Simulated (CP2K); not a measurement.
# C4H11N (butylamine): PM6

What is the vertical singlet–triplet gap of C4H11N (butylamine) at PM6? 

Program for the calculation: CP2K 2026.2.

3 further runs of the same task are left out: 3 set aside as unsound or not needed.

### 1 Starting point

C4H11N: 16 atoms, total charge 0, spin state singlet. As SMILES, `CCCCN`. Geometry: relaxed at PBE0-D4/def2-TZVP. This is one conformer, not always the lowest.

Bond lengths: C1–C2 1.519 Å, C2–C3 1.524 Å, C3–C4 1.520 Å, C4–N5 1.455 Å, C1–H6 1.092 Å, C1–H7 1.095 Å, C1–H8 1.092 Å, C2–H9 1.093 Å, C2–H10 1.095 Å, C3–H11 1.097 Å, C3–H12 1.096 Å, C4–H13 1.094 Å, C4–H14 1.101 Å, N5–H15 1.012 Å, N5–H16 1.013 Å. Some angles: C1–C2–C3 113.7°, C2–C3–C4 114.7°, C3–C4–N5 111.1°, C1–C2–H9 109.3°, C1–C2–H10 109.4°, C3–C2–H9 109.0°, C3–C2–H10 108.5°, C2–C1–H6 111.5°, C2–C1–H7 111.3°, C2–C1–H8 111.1°.

### 2 A single-point energy at PM6

molecule.xyz

```xyz
16

C     -1.250500     0.067600     1.444100
C     -0.876000     0.855300     0.200000
C     -0.381200    -0.013100    -0.950000
C      0.882300    -0.804400    -0.651300
N      1.974000     0.078300    -0.267700
H     -0.379200    -0.422200     1.884700
H     -1.991200    -0.705900     1.217800
H     -1.676900     0.720300     2.209400
H     -0.101800     1.584200     0.454000
H     -1.744800     1.425500    -0.145100
H     -0.198700     0.621000    -1.826900
H     -1.166700    -0.718700    -1.245200
H      0.698100    -1.488300     0.183000
H      1.111700    -1.436300    -1.523600
H      2.799400    -0.453500    -0.024300
H      2.228300     0.680500    -1.042000
```

mol.inp

```
&GLOBAL
  PROJECT_NAME mol
  RUN_TYPE ENERGY
  PRINT_LEVEL MEDIUM
&END GLOBAL
&FORCE_EVAL
  METHOD Quickstep
  &DFT
    CHARGE 0
    MULTIPLICITY 1
    &QS
      METHOD PM6
      EPS_DEFAULT 1.0E-10
      &SE
        &COULOMB
          CUTOFF [angstrom] 50
          RC_RANGE [angstrom] 0
        &END COULOMB
        &EXCHANGE
          CUTOFF [angstrom] 50
          RC_RANGE [angstrom] 0
        &END EXCHANGE
      &END SE
    &END QS
    &POISSON
      PERIODIC NONE
      POISSON_SOLVER ANALYTIC
    &END POISSON
    &SCF
      SCF_GUESS ATOMIC
      EPS_SCF 1.0E-07
      MAX_SCF 100
      &DIAGONALIZATION
        ALGORITHM STANDARD
      &END DIAGONALIZATION
      &MIXING
        METHOD DIRECT_P_MIXING
        ALPHA 0.4
      &END MIXING
    &END SCF
    &PRINT
      &MOMENTS
        PERIODIC F
        REFERENCE COM
        MAX_MOMENT 1
      &END MOMENTS
      &MO ON
        ENERGIES T
        OCCUPATION_NUMBERS T
        NDIGITS 6
        &EACH
          QS_SCF 0
        &END EACH
        ADD_LAST NUMERIC
      &END MO
      &HIRSHFELD OFF
      &END HIRSHFELD
    &END PRINT
  &END DFT
  &SUBSYS
    &CELL
      ABC [angstrom] 20.8 19.1 20
      PERIODIC NONE
    &END CELL
    &TOPOLOGY
      COORD_FILE_NAME molecule.xyz
      COORD_FILE_FORMAT XYZ
      &CENTER_COORDINATES
      &END CENTER_COORDINATES
    &END TOPOLOGY
  &END SUBSYS
&END FORCE_EVAL
```

On the command line:

```console
OMP_NUM_THREADS=1 cp2k.psmp mol.inp > mol.out
```

Output:

```text
CP2K| version string:                                       CP2K version 2026.2
[...]
 GLOBAL| Method name                                                        CP2K
[...]
 GLOBAL| Run type                                                         ENERGY
[...]
                             - Atoms:                                         16
[...]
                             - Spherical basis functions:                     31
[...]
 Number of electrons:                                                         32
[...]
     1 P_Mix/Diag. 0.40E+00    0.0     0.72797056       -20.2958143672 -2.03E+01
[...]
    18 DIIS/Diag.  0.53E-07    0.0     0.00000010       -30.1165086390 -6.32E-13
  *** SCF run converged in    18 steps ***
  Core-core repulsion energy [eV]:                           2711.90765222645678
  Core Hamiltonian energy [eV]:                             -1300.79789988928110
  Two-electron integral energy [eV]:                        -4461.24325866223262
  Electronic energy [eV]:                                   -3531.41952922039809
  Total energy [eV]:                                         -819.51187699394075
  Atomic reference energy [eV]:                               818.86933081696418
  Heat of formation [kcal/mol]:                               -14.81746802235831
[...]
 SE_DIPOLE| Moment [Debye]         -0.39837407       1.07263365       1.41312241
 SE_DIPOLE| Derivative [a.u.]       0.00000000       0.00000000       0.00000000
 ENERGY| Total FORCE_EVAL ( QS ) energy [hartree]            -30.116508638956560
[...]
```

It took 0.22 s on 1 thread of Arm Neoverse V2, shared host.

### 3 The triplet

molecule.xyz is that of step 2.

gas.inp

```
&GLOBAL
  PROJECT gas
  RUN_TYPE ENERGY
  PRINT_LEVEL MEDIUM
&END

&FORCE_EVAL
  METHOD QUICKSTEP
  &DFT
    CHARGE 0
    MULTIPLICITY 3
    LSD T
    &QS
      METHOD PM6
      EPS_DEFAULT 1.0E-10
      &SE
        &COULOMB
          CUTOFF [angstrom] 50
          RC_RANGE [angstrom] 0
        &END
        &EXCHANGE
          CUTOFF [angstrom] 50
          RC_RANGE [angstrom] 0
        &END
      &END
    &END
    &POISSON
      PERIODIC NONE
      POISSON_SOLVER ANALYTIC
    &END
    &SCF
      SCF_GUESS ATOMIC
      EPS_SCF 1.0E-07
      MAX_SCF 100
      &DIAGONALIZATION
        ALGORITHM STANDARD
      &END
      &MIXING
        METHOD DIRECT_P_MIXING
        ALPHA 0.4
      &END
    &END
    &PRINT
      &MOMENTS
        PERIODIC F
        REFERENCE COM
        MAX_MOMENT 1
      &END
      &MO ON
        ENERGIES T
        OCCUPATION_NUMBERS T
        NDIGITS 6
        &EACH
          QS_SCF 0
        &END
        ADD_LAST NUMERIC
      &END
      &HIRSHFELD OFF
      &END
    &END
  &END
  &SUBSYS
    &CELL
      ABC [angstrom] 20.8 19.1 20
      PERIODIC NONE
    &END
    &TOPOLOGY
      COORD_FILE_NAME molecule.xyz
      COORD_FILE_FORMAT XYZ
      &CENTER_COORDINATES
      &END
    &END
  &END
&END
```

On the command line:

```console
OMP_NUM_THREADS=1 cp2k.psmp -i gas.inp -o gas.out
```

Output:

```text
CP2K| version string:                                       CP2K version 2026.2
[...]
 GLOBAL| Method name                                                        CP2K
[...]
 GLOBAL| Run type                                                         ENERGY
[...]
                             - Atoms:                                         16
[...]
                             - Spherical basis functions:                     31
[...]
 Number of electrons:                                                         17
[...]
     1 P_Mix/Diag. 0.40E+00    0.0     0.38698709       -20.2958143672 -2.03E+01
[...]
    27 DIIS/Diag.  0.54E-07    0.0     0.00000007       -29.9665534285 -1.28E-13
  *** SCF run converged in    27 steps ***
  Core-core repulsion energy [eV]:                           2711.90765222645678
  Core Hamiltonian energy [eV]:                             -1288.57957399934298
  Two-electron integral energy [eV]:                        -4477.51893285761435
  Electronic energy [eV]:                                   -3527.33904042815038
  Total energy [eV]:                                         -815.43138820169304
  Atomic reference energy [eV]:                               818.86933081696418
  Heat of formation [kcal/mol]:                                79.28084640418891
[...]
 SE_DIPOLE| Moment [Debye]         -1.50306894      -0.36878261       0.25263371
 SE_DIPOLE| Derivative [a.u.]       0.00000000       0.00000000       0.00000000
 ENERGY| Total FORCE_EVAL ( QS ) energy [hartree]            -29.966553428528535
[...]
```

Run time: 0.26 s. Hardware: 1 thread of Arm Neoverse V2, shared host.

### 4 What came out

Level: PM6.

| quantity | value |
| --- | --- |
| singlet: total energy | -30.11651 Eh |
| singlet: dipole moment | 1.82 D |
| singlet: HOMO energy | -9.21 eV |
| singlet: heat of formation | -14.8 kcal/mol |
| triplet: total energy | -29.96655 Eh |
| triplet: dipole moment | 1.57 D |
| triplet: HOMO energy (highest over α and β) | -5.17 eV |
| triplet: heat of formation | 79.3 kcal/mol |
| vertical energy of the triplet above the singlet | 4.080 eV |

In words: At this shape the triplet lies 4.08 eV (94 kcal/mol) above the singlet.
